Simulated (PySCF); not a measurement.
Identify the unknown among the candidates.

All candidates are C4H7NO.

* Dipole: 1.13 D [PBE0/pcSseg-1]
* 1H NMR: chemical shifts (computed TMS as zero) by class: 7.77 (1 H), 7.32 (1 H), 4.70 (2 H), 4.15 (1 H), 4.09 (1 H), 0.52 (1 H) ppm [GIAO PBE0/pcSseg-1]
* Rotational structure: rotational constants A, B, C: 9.174, 1.877, 1.662 GHz [GFN2-xTB]
* 13C NMR: chemical shifts (computed TMS as zero) by class: 171.3 (1 C), 150.3 (1 C), 92.5 (1 C), 64.3 (1 C) ppm [GIAO PBE0/pcSseg-1]
* Couplings: largest of the computed one-bond spin–spin couplings (means over like bonds): 13C–1H +181.9, 13C–1H +172.7, 13C–1H +170.5, 13C–1H +161.2, 13C–1H +148.7 (×2), 13C–13C +82.5, 17O–1H -70.7, 13C–13C +40.6 Hz [B3LYP/pcJ-1, spin–dipole term left out]
* NMR, other nuclei: isotropic shieldings of nuclei other than C and H, by class: -133 (1 N), 319 (1 O) ppm [GIAO PBE0/pcSseg-1]

The electronic properties come from PySCF, for the isolated species, density fitting. Levels stand in brackets. The structure is a single GFN2-xTB conformer in the gas phase; no vibrational or solvent corrections. GFN2-xTB frequencies show an imaginary mode (28i cm⁻¹), so this geometry is no minimum at that level. NMR classes are plain means over equivalent atoms (diastereotopic ones count apart unless rotation or inversion swaps them), as if these changed places fast.

Problem. Which candidate is it?
A. `CC(=O)N1CC1`
B. `C/N=C\CC=O`
C. `C=C/N=C\CO`

Solution. C. It is `C=C/N=C\CO`. Numbering: `[CH2:1]=[CH:2]/[N:3]=[CH:4]\[CH2:5][OH:6]`. Its formula, C4H7NO, gives 2 degrees of unsaturation: 0 rings and 2 π bonds in the structure found. 4 carbons fall into 4 classes; from least to most shielded: imine carbon [C4] (171.3 ppm), vinylic carbon bearing nitrogen [C2] (150.3 ppm), terminal =CH2 carbon [C1] (92.5 ppm), carbinol carbon (C–OH) [C5] (64.3 ppm). Hydrogen classes from least to most shielded: 1 H on an imine carbon, C4 (7.77 ppm), 1 H on a vinylic carbon bearing nitrogen, C2 (7.32 ppm), 2 H on a carbinol carbon (C–OH), C5 (4.70 ppm, a mean of values up to 1.1 ppm apart in this geometry), 1 H on a terminal =CH2 carbon, C1 (4.15 ppm), 1 H on a terminal =CH2 carbon, C1 (4.09 ppm), 1 H on an alcohol oxygen, O6 (0.52 ppm). The other shieldings belong to: -133 ppm, imine nitrogen [N3]; 319 ppm, alcohol oxygen [O6]. The couplings run between: +181.9 Hz, imine carbon [C4] and its hydrogen; +172.7 Hz, vinylic carbon bearing nitrogen [C2] and its hydrogen; +170.5 Hz, terminal =CH2 carbon [C1] and its hydrogen; +161.2 Hz, terminal =CH2 carbon [C1] and its hydrogen; +148.7 Hz, carbinol carbon (C–OH) [C5] and its hydrogen (with 1 like pair); +82.5 Hz, terminal =CH2 carbon [C1] and vinylic carbon bearing nitrogen [C2]; -70.7 Hz, alcohol oxygen [O6] and its hydrogen; +40.6 Hz, imine carbon [C4] and carbinol carbon (C–OH) [C5]. The optimised geometry has point group C1 and is an asymmetric top.

The others, at the same levels:
- `C/N=C\CC=O` fails: its computed 13C shifts are 196.2 (1 C), 150.4 (1 C), 50.7 (1 C), 42.2 (1 C) ppm, 1H shifts are 9.77 (1 H), 7.90 (1 H), 3.80 (3 H), 3.55 (2 H) ppm and rotational constant A is 6.210 GHz (against 9.174 GHz).
- `CC(=O)N1CC1` fails: it has 3 carbon classes against 4; its computed 13C shifts are 174.9 (1 C), 25.3 (1 C), 24.8 (2 C) ppm, 1H shifts are 2.17 (4 H), 2.06 (3 H) ppm and rotational constant A is 6.768 GHz (against 9.174 GHz).

Each candidate is one conformer, not necessarily the lowest. Dipoles, sizes and rotational constants follow the conformer. The torsions of the flexible species, by atom-mapped SMILES:
- `[CH2:1]=[CH:2]/[N:3]=[CH:4]\[CH2:5][OH:6]`: C1–C2–N3–C4 -74°, N3–C4–C5–O6 180°, H–O6–C5–C4 -60°
- `[CH3:1]/[N:2]=[CH:3]\[CH2:4][CH:5]=[O:6]`: N2–C3–C4–C5 87°, C3–C4–C5–O6 -104°
- `[CH3:1][C:2](=[O:3])[N:4]1[CH2:5][CH2:6]1`: C1–C2–N4–C5 144°

Time and hardware: 6 timed runs behind this (inputs of 13 atoms) took 12 to 55 s of wall time each (median 26 s), on one thread of Arm Neoverse V1 (where recorded). Of these: PBE0/pcSseg-1 NMR shielding (3 runs), 12 to 28 s each; B3LYP/pcJ-1 indirect spin-spin coupling, 55 s. Each time covers all that its run computed. Some hosts were shared with other jobs.
